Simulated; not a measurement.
We consider antifluorite Na2Se, described by r²SCAN+rVV10 (plane waves, PAW).

Numerical settings: plane-wave cutoff 560 eV, 8×8×8 k mesh, Fermi–Dirac smearing 0.01 eV, scalar-relativistic PAW data made under PBE.

A third-order Birch–Murnaghan fit to the energies gives V0 = 25.633 Å³/atom, B0 = 27.2 GPa, B′ = 4.3.

```tsv
V (Å³/atom)	P (GPa)
24.095	1.926
24.608	___
25.120	0.575
25.633	0.001
26.146	___
26.658	-0.981
27.171	___
```

Q: Estimate the withheld pressures from this fit; the answers are the runs' own values.

A: 
- 24.608, P (GPa): 1.215
- 26.146, P (GPa): -0.516
- 27.171, P (GPa): -1.400

The formula P = (3/2) B0 (x^(7/3) − x^(5/3)) [1 + (3/4)(B′ − 4)(x^(2/3) − 1)] with x = V0/V meets the computed pressures within 0.01 GPa when these rounded values are put in.
